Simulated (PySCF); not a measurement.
# BH3 (borane) at 6 levels

Wanted: a comparison of 6 runs (B2PLYP/6-31G*, PBE/6-31G*, UMP2/6-31G*, NEVPT2(2,2)/6-31G*, NEVPT2(6,7)/6-31G*, UCCSD(T)/6-31G*) of BH3 (borane). The job is set up through a Python script.

The calculation is run with PySCF 2.14.0.

## Step 1: The system as given

BH3 has 4 atoms, charge 0, and is taken as a singlet. As SMILES, `B`. The B1–H3 distance was set to 2.148 Å, away from the relaxed value. At this shape a bond of the SMILES string is far longer than usual.

Bond lengths: B1–H2 1.193 Å, B1–H4 1.193 Å. Angles: H2–B1–H4 120.0°.

## Step 2: A single-point energy at B2PLYP/6-31G(d) (spherical functions) (run 1)

File mol.xyz:

```xyz
4
BH3
B      0.245983     0.910272    -0.043580
H      1.214283     1.307072     0.530320
H     -0.276200    -1.171800     0.043000
H     -0.432317     1.670272    -0.665380
```

File run.py:

```python
from pyscf import gto, dft, mp

molecule = gto.Mole()
molecule.atom = 'mol.xyz'
molecule.basis = '6-31g*'
molecule.max_memory = 1860
molecule.verbose = 3
molecule.build()

mf = dft.RKS(molecule)
mf.xc = '0.53*HF + 0.47*B88, 0.73*LYP'
mf.conv_tol = 1e-10
mf.grids.level = 5
mf.kernel()
if not mf.converged:
    mf = mf.newton().run(mf.mo_coeff, mf.mo_occ)

pt = mp.MP2(mf, frozen=1).run()
etot = mf.e_tot + 0.27 * pt.e_corr
print('PT2 part  %.8f' % (0.27 * pt.e_corr))
print('E(%s) = %.9f' % ('B2PLYP', etot))
```

On the command line:

```bash
$ OMP_NUM_THREADS=1 python run.py
```

Log:

```text
converged SCF energy = -26.4076124091154
E(RMP2) = -26.516237204825  E_corr = -0.10862479570958
E(SCS-RMP2) = -26.5292464862108  E_corr = -0.121634077095435
PT2 part  -0.02932869
E(B2PLYP) = -26.436941104
```

It took 2.7 s on 1 thread of Arm Neoverse N1, shared host; peak memory 0.18 GiB.

## Step 3: A single-point energy at PBE/6-31G(d) (spherical functions) (run 2)

mol.xyz: that of step 2 with these lines changed.

```diff
@@ -1,3 +1,3 @@
 4
-BH3
+
 B      0.245983     0.910272    -0.043580
```

File input.py:

```python
from pyscf import gto, dft

mol = gto.Mole()
mol.atom = 'mol.xyz'
mol.max_memory = 1860
mol.basis = '6-31g*'
mol.verbose = 3
mol.build()

mf = dft.RKS(mol)
mf.xc = 'pbe'
mf.conv_tol = 1e-10
mf.grids.level = 5
mf.kernel()
if not mf.converged:
    mf = mf.newton().run(mf.mo_coeff, mf.mo_occ)

energy = mf.e_tot
print('E = %.10f Eh' % energy)
```

On the command line:

```bash
$ OMP_NUM_THREADS=1 python input.py
```

Log:

```text
converged SCF energy = -26.4309481315677
E = -26.4309481316 Eh
```

It took 2.5 s on 1 thread of Arm Neoverse N1, shared host; peak memory 0.17 GiB.

Runs 3 to 5 aren't shown in full; the table further down has their settings and results.

## Step 4: The energy at UCCSD(T)/6-31G(d) (spherical functions) (run 6)

File input.py:

```python
from pyscf import gto, cc

mol = gto.Mole()
mol.atom = [
    ('B', (0.245983, 0.910272, -0.043580)),
    ('H', (1.214283, 1.307072, 0.530320)),
    ('H', (-0.276200, -1.171800, 0.043000)),
    ('H', (-0.432317, 1.670272, -0.665380)),
]
mol.basis = '6-31g*'
mol.max_memory = 1860
mol.verbose = 4
mol.spin = 0
mol.charge = 0
mol.build()

mf = mol.UHF()
mf.conv_tol = 1e-10
mf.kernel()
if not mf.converged:
    mf = mf.newton().run(mf.mo_coeff, mf.mo_occ)
for _ in range(3):
    mo, _, stable, _ = mf.stability(return_status=True)
    if stable:
        break
    mf.kernel(mf.make_rdm1(mo, mf.mo_occ))

mycc = cc.CCSD(mf, frozen=1)
mycc.kernel()
e_t = mycc.ccsd_t()
e_tot = mycc.e_tot + e_t
print(f'total energy: {e_tot:.8f} hartree')
```

On the command line:

```bash
$ OMP_NUM_THREADS=1 python input.py
```

Log:

```text
PySCF version 2.14.0

[INPUT] num. atoms = 4
[INPUT] num. electrons = 8
[INPUT] charge = 0
[INPUT] spin (= nelec alpha-beta = 2S) = 0
[INPUT] symmetry False subgroup None
[INPUT] Mole.unit = angstrom
[INPUT] Symbol           X                Y                Z      unit          X                Y                Z       unit  Magmom
[INPUT]  1 B      0.245983000000   0.910272000000  -0.043580000000 AA    0.464840501299   1.720164778860  -0.082354264509 Bohr   0.0
[INPUT]  2 H      1.214283000000   1.307072000000   0.530320000000 AA    2.294662307715   2.470008105088   1.002159558379 Bohr   0.0
[INPUT]  3 H     -0.276200000000  -1.171800000000   0.043000000000 AA   -0.521942355605  -2.214381072765   0.081258223356 Bohr   0.0
[INPUT]  4 H     -0.432317000000   1.670272000000  -0.665380000000 AA   -0.816960728994   3.156356633530  -1.257385968763 Bohr   0.0

nuclear repulsion = 6.2823736879175
number of shells = 12
number of NR pGTOs = 39
number of NR cGTOs = 20
basis = 6-31g*
ecp = {}

[... 61 lines left out ...]
converged SCF energy = -26.2575188172304  <S^2> = 1.3917756e-11  2S+1 = 1
[... 64 lines left out ...]
converged SCF energy = -26.2705318374869  <S^2> = 0.53156226  2S+1 = 1.7681202
[... 14 lines left out ...]
Init t2, MP2 energy = -0.0621234956764339
[... 14 lines left out ...]
UCCSD converged
[... 2 lines left out ...]
total energy: -26.37446817 hartree
```

Run time: 1.4 s. Hardware: 1 thread of Arm Neoverse N1, shared host; peak memory 0.12 GiB.

## Step 5: Overview of the runs

```csv
run,level,frozen core orbitals,integration grid,energy (Eh),dipole moment (D) of the reference,HOMO energy (eV),LUMO energy (eV),wall time
1,B2PLYP/6-31G* (spherical functions),1,5,-26.436941,1.61,-8.23,-0.61,2.7 s
2,PBE/6-31G* (spherical functions),–,5,-26.430948,1.39,-6.28,-3.21,2.5 s
3,UMP2/6-31G* (spherical functions),1,–,-26.332655,0.96,-10.00,1.79,1.2 s
4,"NEVPT2(2,2)/6-31G* (spherical functions)",–,–,-26.360117,1.84,-9.74,1.76,1.2 s
5,"NEVPT2(6,7)/6-31G* (spherical functions)",–,–,-26.367337,1.84,-9.74,1.76,2 s
6,UCCSD(T)/6-31G* (spherical functions),1,–,-26.374468,0.96,-10.00,1.79,1.4 s
```

## Step 6: Results

| quantity | value |
| --- | --- |
| run 6: total energy | -26.37447 Eh |
| run 6: dipole moment (Hartree–Fock density) | 0.96 D |
| run 6: HOMO energy (Hartree–Fock orbitals) | -10.00 eV |
| run 6: LUMO energy (Hartree–Fock orbitals) | 1.79 eV |
| run 6: HOMO–LUMO gap (Hartree–Fock orbitals) | 11.78 eV |
| run 6: correlation energy (1 core orbital frozen) | -103.9 mEh |
| run 6: (T) correction | -3.17 mEh |
| run 6: ⟨S²⟩ of the reference determinant | 0.532 |
| run 6: T1 diagnostic | 0.108 |

Totals of different functionals can't be ranked against each other. Spin contamination of the reference: run 3 ⟨S²⟩ = 0.53, run 6 ⟨S²⟩ = 0.53. All runs together took 11 s, the longest 2.7 s.
